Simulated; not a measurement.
Nudged elastic band run: AlH$_{2}$OSi

input.yaml

```yaml
crystal:
  periodic: [false, false, false]
  atoms:
    - { symbol: O, position_ang: [-0.664791, -1.836096, 0.745874] }
    - { symbol: Si, position_ang: [-0.734688, -0.520312, 0.001697] }
    - { symbol: Al, position_ang: [0.948112, 1.243363, 0.506621] }
    - { symbol: H, position_ang: [-1.848682, -0.201567, -0.934323] }
    - { symbol: H, position_ang: [2.300049, 1.314612, -0.319868] }
magnetization:
  spin_polarized: true
  initial_magnetization: 1
basis:
  gaussian: { orbitals: def2-SVP }
hamiltonian:
  xc: hf
neb:
  order_check: false
  images: 5
  f_tol: 0.05
  max_iterations: 60
  final_atoms:
    - { symbol: O, position_ang: [-0.21559094, -0.8435771, 0.46958138] }
    - { symbol: Si, position_ang: [-0.57566943, -2.24297188, 1.24596632] }
    - { symbol: Al, position_ang: [0.15537249, 0.60529951, -0.33624805] }
    - { symbol: H, position_ang: [-0.96353369, 1.27850683, -1.21107094] }
    - { symbol: H, position_ang: [1.59942156, 1.20274264, -0.16822771] }
  initial_path:
    images:
      - { positions_ang: [[-0.664791, -1.836096, 0.745874], [-0.734688, -0.520312, 0.001697], [0.948112, 1.243363, 0.506621], [-1.848682, -0.201567, -0.934323], [2.300049, 1.314612, -0.319868]] }
      - { positions_ang: [[-0.93124252, -1.77107762, 0.61001894], [-0.49611857, -0.74156256, 0.12386073], [0.79305159, 1.21711435, 0.25085086], [-1.57884959, -0.07852531, -0.72243955], [2.21315909, 1.37405114, -0.26228998]] }
      - { positions_ang: [[-1.19769403, -1.70605924, 0.47416389], [-0.25754915, -0.96281311, 0.24602446], [0.63799117, 1.1908657, -0.00491929], [-1.30901717, 0.04451637, -0.5105561], [2.12626918, 1.43349028, -0.20471196]] }
      - { positions_ang: [[-1.46414555, -1.64104086, 0.33830883], [-0.01897972, -1.18406367, 0.36818819], [0.48293076, 1.16461705, -0.26068943], [-1.03918476, 0.16755806, -0.29867266], [2.03937927, 1.49292943, -0.14713394]] }
      - { positions_ang: [[-1.04796068, -1.37521961, 0.38206635], [-0.20454296, -1.53703307, 0.6607809], [0.37374467, 0.97817787, -0.28587564], [-1.01396774, 0.53787432, -0.60280542], [1.8927267, 1.3962005, -0.15416519]] }
      - { positions_ang: [[-0.63177581, -1.10939835, 0.42582386], [-0.39010619, -1.89000248, 0.95337361], [0.26455858, 0.79173869, -0.31106184], [-0.98875071, 0.90819057, -0.90693818], [1.74607413, 1.29947157, -0.16119645]] }
      - { positions_ang: [[-0.21559094, -0.8435771, 0.46958138], [-0.57566943, -2.24297188, 1.24596632], [0.15537249, 0.60529951, -0.33624805], [-0.96353369, 1.27850683, -1.21107094], [1.59942156, 1.20274264, -0.16822771]] }
```

Command:

```bash
$ dft run input.yaml --threads 1 --pin off --max-ram 2048MiB --backend cpu --events-out ev --progress --plain --runs-dir out
```

Output, in part (warnings, iteration lines, the closing report on the highest movable image, with atoms numbered from 0):

```
NEB end point (image 0): max|allowed force component| = 4.841e-3 eV/Å (the criterion of neb.relax_end_points is 1.000e-2)
NEB end point (image 6): max|allowed force component| = 8.279e-4 eV/Å (the criterion of neb.relax_end_points is 1.000e-2)
NEB iter   1: max|band force component| = 2.364e2 eV/Å  barrier→ = 47.3762 eV  barrier← = 49.9062 eV  Δτ_max = 0.2000 Å  (1597 SCF iters)
NEB iter   2: max|band force component| = 1.062e2 eV/Å  barrier→ = 19.1723 eV  barrier← = 21.7023 eV  Δτ_max = 0.2000 Å  (239 SCF iters)
NEB iter   3: max|band force component| = 5.344e1 eV/Å  barrier→ = 8.1475 eV  barrier← = 10.6775 eV  Δτ_max = 0.2000 Å  (216 SCF iters)
NEB iter   4: max|band force component| = 2.089e1 eV/Å  barrier→ = 2.6946 eV  barrier← = 5.2246 eV  Δτ_max = 0.2000 Å  (203 SCF iters)
NEB iter   5: max|band force component| = 8.655e0 eV/Å  barrier→ = 0.8553 eV  barrier← = 3.3853 eV  Δτ_max = 0.1988 Å  (205 SCF iters)
NEB iter   6: max|band force component| = 3.181e0 eV/Å  barrier→ = 0.6577 eV  barrier← = 3.1877 eV  Δτ_max = 0.1494 Å  (200 SCF iters)
NEB iter   7: max|band force component| = 1.063e0 eV/Å  barrier→ = 0.6187 eV  barrier← = 3.1487 eV  Δτ_max = 0.1193 Å  (201 SCF iters)
NEB iter   8: max|band force component| = 8.096e-1 eV/Å  barrier→ = 0.5402 eV  barrier← = 3.0702 eV  Δτ_max = 0.1953 Å  (207 SCF iters)
NEB iter   9: max|band force component| = 1.077e0 eV/Å  barrier→ = 0.4843 eV  barrier← = 3.0143 eV  Δτ_max = 0.1001 Å  (212 SCF iters)
NEB iter  10: max|band force component| = 5.284e-1 eV/Å  barrier→ = 0.4424 eV  barrier← = 2.9724 eV  Δτ_max = 0.1595 Å  (196 SCF iters)
NEB iter  11: max|band force component| = 4.670e-1 eV/Å  barrier→ = 0.4260 eV  barrier← = 2.9560 eV  CI = image 1  Δτ_max = 0.2000 Å  (199 SCF iters)
NEB iter  12: max|band force component| = 4.964e-1 eV/Å  barrier→ = 0.6623 eV  barrier← = 3.1923 eV  CI = image 1  Δτ_max = 0.1006 Å  (208 SCF iters)
NEB iter  13: max|band force component| = 5.690e-1 eV/Å  barrier→ = 0.7046 eV  barrier← = 3.2346 eV  CI = image 1  Δτ_max = 0.1008 Å  (194 SCF iters)
NEB iter  14: max|band force component| = 5.095e-1 eV/Å  barrier→ = 0.6921 eV  barrier← = 3.2221 eV  CI = image 1  Δτ_max = 0.0987 Å  (196 SCF iters)
NEB iter  15: max|band force component| = 6.365e-1 eV/Å  barrier→ = 0.6804 eV  barrier← = 3.2104 eV  CI = image 1  Δτ_max = 0.0502 Å  (185 SCF iters)
NEB iter  16: max|band force component| = 3.125e-1 eV/Å  barrier→ = 0.6749 eV  barrier← = 3.2049 eV  CI = image 1  Δτ_max = 0.0497 Å  (185 SCF iters)
NEB iter  17: max|band force component| = 1.352e-1 eV/Å  barrier→ = 0.6735 eV  barrier← = 3.2035 eV  CI = image 1  Δτ_max = 0.1000 Å  (183 SCF iters)
NEB iter  18: max|band force component| = 2.877e-1 eV/Å  barrier→ = 0.6732 eV  barrier← = 3.2032 eV  CI = image 1  Δτ_max = 0.0496 Å  (187 SCF iters)
NEB iter  19: max|band force component| = 1.035e-1 eV/Å  barrier→ = 0.6731 eV  barrier← = 3.2031 eV  CI = image 1  Δτ_max = 0.1003 Å  (174 SCF iters)
NEB iter  20: max|band force component| = 8.500e-2 eV/Å  barrier→ = 0.6731 eV  barrier← = 3.2031 eV  CI = image 1  Δτ_max = 0.1013 Å  (181 SCF iters)
NEB iter  21: max|band force component| = 5.171e-2 eV/Å  barrier→ = 0.6731 eV  barrier← = 3.2031 eV  CI = image 1  Δτ_max = 0.1016 Å  (182 SCF iters)
NEB iter  22: max|band force component| = 3.674e-2 eV/Å  barrier→ = 0.6731 eV  barrier← = 3.2031 eV  CI = image 1  Δτ_max = 0.0000 Å  (1010 SCF iters)
Total energy: -16505.29707174 eV, -606.5584796941 hartree
Atom 0 at    -1.242251    -2.066098     0.560827 Å, force     0.000808     0.001226    -0.000101 eV/Å
Atom 1 at    -0.436145    -0.805064     0.430772 Å, force    -0.000766    -0.001582     0.000555 eV/Å
Atom 2 at     0.658106     1.248094     0.404473 Å, force     0.000093    -0.000105    -0.000031 eV/Å
Atom 3 at    -0.792309     0.276946    -0.733260 Å, force    -0.000180     0.000328    -0.000447 eV/Å
Atom 4 at     1.812599     1.346122    -0.662811 Å, force     0.000045     0.000133     0.000025 eV/Å
Dipole moment:     0.543558     0.878593     0.112439 e Å
```

It converged. Beside the main top the profile has a ripple of under 15 meV (maxima at images 1, 4), which may be a very shallow well or noise. Neighbouring images differ by up to 2.3 eV, so the band resolves the path poorly. A vibrational analysis at the climbing image gives one clearly imaginary mode, 303i cm⁻¹: a first-order saddle point. Another band between the same ends, with other settings, climbed to 0.12 eV only, so this may not be the lowest route.

Final band (atoms are numbered from 1 in the order of the input):

```tsv
image	path coordinate (Å)	energy (eV)	Si2–Al3 (Å)	Si2–H4 (Å)	O1–Al3 (Å)
0	0.00	0.00	2.49	1.49	3.48
1	1.61	0.67	2.33	1.63	3.82
2	3.07	0.06	3.46	3.10	4.77
3	4.52	-0.01	4.90	3.59	5.75
4	5.97	0.00	4.58	4.55	4.62
5	7.42	-0.27	4.23	4.43	3.09
6	8.88	-2.53	3.34	4.31	1.70
```

The run took 110 s on 1 thread of Arm Neoverse V1 (shared host), peak memory 0.12 GiB.
